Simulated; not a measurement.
Input for the program: U-CCSD(T)/cc-pVTZ on FHO (SMILES OF), a point of a bond scan (R = 1.715 Å).

Input:
```yaml
crystal:
  periodic: [false, false, false]
  atoms:
    - {symbol: O, position_ang: [-0.59212445, 0.38933346, 0.00000000]}
    - {symbol: F, position_ang: [0.90811052, -0.44232630, 0.00000000]}
    - {symbol: H, position_ang: [-1.18564668, -0.38122069, 0.00000000]}
basis:
  gaussian:
    orbitals: cc-pVTZ
correlation: {method: ccsd_t, electrons: outside_noble_gas}
scf: {omitted_lower_state_checks: [cluster_reference]}
magnetization: {spin_polarized: true, initial_magnetization: 0}
```

Program output:

```
WARN dft: RAYON_NUM_THREADS=2 ignored (pool sized by the plan → 2); use --threads N
Functional definition: HF
these checks for a lower state are left out or cut short: cluster_reference
integrals: 0.07 GiB planned
453 factors; integrals over basis functions are off by at most 1.0e-3 eV
mean field: 0.12 GiB planned
mean field evaluation 1: about -4754.5214 eV, gradient 1.4e1 eV
mean field evaluation 2: about -4754.5318 eV, gradient 1.4e1 eV
mean field evaluation 4: about -4755.1907 eV, gradient 2.9e0 eV
mean field evaluation 8: about -4755.2199 eV, gradient 7.4e-4 eV
mean field evaluation 16: about -4755.2464 eV, gradient 9.3e-1 eV
mean field evaluation 32: about -4755.7363 eV, gradient 1.3e1 eV
mean field evaluation 64: about -4756.3262 eV, gradient 3.0e0 eV
mean field evaluation 96: about -4748.7178 eV, gradient 6.7e0 eV
mean field -4756.79986089 eV, -174.8091706129 hartree, gradient 9.0e-6 eV, S^2 0.763407; 15 other end points of the search recorded, 0 dependent functions left out
2 core orbitals not correlated
reference -4756.79986089 eV, -174.8091706129 hartree; 7, 7 occupied and 65, 65 virtual orbitals, 453 factors
second order -11.59832029 eV of doubles, -0.00000000 eV of singles
coupled cluster: 0.27 GiB planned
cycle   1  -11.95413691 eV  change   -3.6e-1 eV  update   8.1e-2
cycle   2  -12.29832786 eV  change   -3.4e-1 eV  update   3.9e-2
cycle   3  -12.47628833 eV  change   -1.8e-1 eV  update   3.9e-2
cycle   4  -12.67131657 eV  change   -2.0e-1 eV  update   2.9e-2
cycle   5  -12.79721563 eV  change   -1.3e-1 eV  update   1.5e-2
cycle   6  -12.85804950 eV  change   -6.1e-2 eV  update   7.4e-3
cycle   7  -12.87585439 eV  change   -1.8e-2 eV  update   3.8e-3
cycle   8  -12.87974082 eV  change   -3.9e-3 eV  update   2.2e-3
cycle   9  -12.87914762 eV  change    5.9e-4 eV  update   1.5e-3
cycle  10  -12.88263993 eV  change   -3.5e-3 eV  update   1.0e-3
cycle  11  -12.88206060 eV  change    5.8e-4 eV  update   6.5e-4
cycle  12  -12.88149144 eV  change    5.7e-4 eV  update   4.1e-4
cycle  13  -12.88160660 eV  change   -1.2e-4 eV  update   2.5e-4
cycle  14  -12.88181910 eV  change   -2.1e-4 eV  update   1.3e-4
cycle  15  -12.88187411 eV  change   -5.5e-5 eV  update   6.0e-5
cycle  16  -12.88185683 eV  change    1.7e-5 eV  update   3.3e-5
cycle  17  -12.88181684 eV  change    4.0e-5 eV  update   2.1e-5
cycle  18  -12.88177239 eV  change    4.4e-5 eV  update   1.6e-5
cycle  19  -12.88177702 eV  change   -4.6e-6 eV  update   8.6e-6
cycle  20  -12.88179586 eV  change   -1.9e-5 eV  update   4.2e-6
cycle  21  -12.88180497 eV  change   -9.1e-6 eV  update   1.7e-6
cycle  22  -12.88180823 eV  change   -3.3e-6 eV  update   1.0e-6
coupled cluster: 0.27 GiB planned
perturbative correction -0.58984912 eV, -0.0216765554 hartree
Total energy: -4770.27151824 eV, -175.3042448891 hartree
Checks for a lower state left out: cluster_reference
```

The run converged. Its determinant has ⟨S²⟩ = 0.76, a mixture of spin states.

Cost: very roughly 13 core-seconds.
